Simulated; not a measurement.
For Al2CdS4 (I-4, No. 82), RPBE (PAW) gives:

```
Quantity                   Result
-------------------  ------------
lattice parameter a       5.731 Å
lattice parameter c      10.390 Å
cohesive energy      3.50 eV/atom
```

Q: What does HSE06 (plane waves, PAW) give for the same quantities?

A: 
- lattice constant a: 5.606 Å (drops by 2.2 %)
- lattice parameter c: 10.193 Å (drops by 1.9 %)
- cohesive energy: 3.85 eV/atom (rises by 0.35 eV/atom)

Changes are worked out from the printed values.

Unless a cell is named, each level is at its own relaxed cell (RPBE 24.37, HSE06 22.88 Å³/atom).

The program's density-functional and Hartree–Fock values are scalar-relativistic unless marked +SOC, with PAW data made under PBE.
